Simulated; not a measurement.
# Which isomer of BHOSi gives these data?

These gas-phase data were calculated for one isomer of BHOSi at PBE0-D3(BJ)/pcseg-1 (harmonic, unscaled wavenumbers; equilibrium rotational constants with average atomic masses):

| Property | Result |
| --- | --- |
| rotational constants | 222.2, 4.386, 4.301 GHz |
| all wavenumbers above 1500 cm⁻¹ | 2097, 1985 |
| dipole moment | 3.25 D (PBE0/def2-TZVPD) |

Candidates:

(1) `B1O[Si]1`, a singlet
(2) `O=B[SiH]`, a singlet

**Question.** Which structure fits?

**Answer.** Candidate (2). No mode falls between 2350 and 2900 cm⁻¹, where the B–H stretch of (1) would stand.

The same quantities for all candidates:

```tsv
	rotational constants (GHz)	wavenumbers above 1500 cm⁻¹	dipole (D)	E above the lowest, PBE0-D3(BJ)/pcseg-1 (kcal/mol)
(1)	37.14, 11.39, 8.719	2711	0.99	0.0
(2)	222.2, 4.386, 4.301	2097, 1985	3.25	0.6
```

Harmonic stretches to hydrogen usually lie a few per cent above observed fundamentals. Each candidate is one conformer. Programs: an electronic-structure code.

Time and hardware: 6 timed runs behind this (inputs of 4 atoms) took 6 to 42 s of wall time each (median 21 s), on one thread of AMD EPYC (Zen 3). The hosts were shared, so the times are rough. The program was a development build.
